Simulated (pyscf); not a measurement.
`[OH][Si]([F])([O][SiH3])[O][SiH3]` + `[FH]` + `[FH]` -> `[F][Si]([F])([O][SiH3])[O][SiH3]` + `[OH2]` + `[FH]`, a multi-bond step (singlet surface; O–Si, F–H, F–H broken, F–Si, H–O, F–H formed). Optimised with ωB97X-D3(BJ)/def2-SVP in PySCF. Energies in kJ/mol from the separated reactants.

Small-basis levels: PySCF, no dispersion term, spherical d functions. AM1 to PM7: differences of heats of formation from MOPAC. Cost: rough CPU time at the saddle relative to B3LYP/6-31G*, from one job on a shared machine.

```json
[
 {"level": "HF/STO-3G", "barrier": "…", "reaction energy": "-14.4", "cost": "0.03"},
 {"level": "HF/3-21G", "barrier": "-183.7", "reaction energy": "-48.8", "cost": "0.07"},
 {"level": "HF/6-31G*", "barrier": "25.1", "reaction energy": "-58.2", "cost": "0.1"},
 {"level": "SVWN5/6-31G*", "barrier": "-226.3", "reaction energy": "-56.3", "cost": "0.9"},
 {"level": "BP86/6-31G*", "barrier": "-105.0", "reaction energy": "-59.2", "cost": "1"},
 {"level": "B3LYP/3-21G", "barrier": "-305.9", "reaction energy": "-52.6", "cost": "0.6"},
 {"level": "B3LYP/6-31G*", "barrier": "-86.7", "reaction energy": "-63.0", "cost": "1"},
 {"level": "B3LYP/6-311+G**", "barrier": "…", "reaction energy": "-32.0", "cost": "2"},
 {"level": "PM3", "barrier": "185.9", "reaction energy": "-35.4", "cost": "–"},
 {"level": "ωB97M-D3(BJ)/def2-TZVP", "barrier": "…", "reaction energy": "-37.5", "cost": "–"}
]
```

Complete the blanks.


- HF/STO-3G, barrier: -105.9
- B3LYP/6-311+G**, barrier: 9.2
- ωB97M-D3(BJ)/def2-TZVP, barrier: -12.4

Against the last row the barrier runs from -293.6 (B3LYP/3-21G) to +198.2 kJ/mol (PM3). ωB97M-D3(BJ)/def2-TZVP has limits of its own. On the reactant side the descent ends in a bound adduct, 72.5 kJ/mol under the separated species and 61.5 kJ/mol under the saddle at ωB97X-D3(BJ)/def2-TZVP. On the product side the descent ends in an adduct with a O–Si contact (not fully relaxed), 31.1 kJ/mol under the separated species and 54.6 kJ/mol under the saddle at ωB97X-D3(BJ)/def2-TZVP. At ωB97M-D3(BJ) the saddle lies under the separated reactants, which points to a path from their complex (located at ωB97X-D3(BJ) alone). What is counted as broken (O–Si) persists as a longer contact in the product adduct; parting that adduct is a step of its own. This is the saddle that the search found; another between the same sides may lie lower.
